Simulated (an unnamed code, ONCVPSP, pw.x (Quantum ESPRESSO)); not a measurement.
# protactinium (Pa): does the ONCV potential hold in the solid?

- Element: protactinium
- Generator: ONCVPSP 4.0.1.1 (patched build)
- Type: optimised norm-conserving Vanderbilt (ONCV)
- Functional: PBEsol
- Relativity: scalar-relativistic
- Frozen core: [Xe] 4f14 5d10
- Valence charge: 13
- Reference configuration: 5f2 6s2 6p6 6d1 7s2
- Partial waves: 6s+7s: rc 3.18 bohr, ncon 4, nbas 8, qcut 4.7 1/bohr, 2 projectors; 6p: rc 3.00 bohr, ncon 3, nbas 8, qcut 5 1/bohr, 2 projectors, debl 0.4 Ha; 6d: rc 4.14 bohr, ncon 3, nbas 8, qcut 5.4 1/bohr, 3 projectors, debl 3.1 Ha; 5f: rc 2.40 bohr, ncon 5, nbas 10, qcut 8.1 1/bohr, 2 projectors, debl 0.5 Ha
- Local potential: polynomial inside 2.40 bohr (lpopt 5, dvloc0 -1 Ha)
- Core correction: Teter function, fcfact 3.5, rcfact 1.45

In the p channel the program set the typed energies aside and used -0.824, 0.250 Ha.

Atomic tests: cutoffs needed: 25 Ha and 28 Ha (the cutoffs (Ha) at which the residual kinetic energy of the hardest occupied pseudo-wave falls to 1 and 0.1 mHa per electron); ghost test: no bound ghost flagged; GHOST(+) flagged for s at 56.3 eV; configuration tests: 1 of 4 tests not solved or not reliable.

Crystal test: fcc Pa in pw.x 7.5, no spin, 12³ k-points, Fermi–Dirac smearing 0.01 Ry, cutoffs 65/260 Ry. The reference is all-electron LAPW (unnamed code) with the same functional, mesh and smearing; V0 and B0 come from Birch–Murnaghan fits to the pressures at five volumes. Errors are pseudo minus all-electron; Δ is the rms difference of the E(V) curves that follow from these fits, minima aligned, over ±6 % about the mean V0. Mesh and smearing are coarse, so the numbers serve the comparison and aren't converged zero-temperature values; the lattice is a test structure that the element need not adopt.

All-electron: a0 = 4.582 Å (V0 = 24.06 Å³/atom), B0 = 105.5 GPa.

Question: How far does the potential miss the all-electron equation of state?

Answer: mean pressure error (GPa): +6.57; a0 (Å): 4.684; a0 error (%): +2.22; B0 error (%): -3.0; Δ (meV/atom): 37.3. The largest radius (4.14 bohr) exceeds half the bond length (3.11 bohr), so the spheres overlap, which is one possible source of error among others. This is a poor potential for the solid. Atomic configuration tests: 1 of 4 tests not solved or not reliable.

```csv
V (Å³/atom),P all-electron (GPa),P pseudo (GPa)
23.947,0.49,8.32
24.577,-2.16,4.98
25.207,-4.48,2.04
25.837,-6.50,-0.55
26.467,-8.28,-2.85
```

Question: At the middle volume, how do free energy and pressure move when the wave cutoff is lowered (ecutrho kept at four times it)?

Answer:

```csv
cutoff (Ry),shift of F (meV/atom),shift of P (GPa)
29,+1888.9,-20.53
39,+384.8,-12.64
52,+9.8,-0.80
```

The run at the middle volume (72 k-points, 11 iterations) took about 13 s on one core of a shared host (Intel(R) Xeon(R) 6975P-C, 192 threads, 378 GiB, load 43).
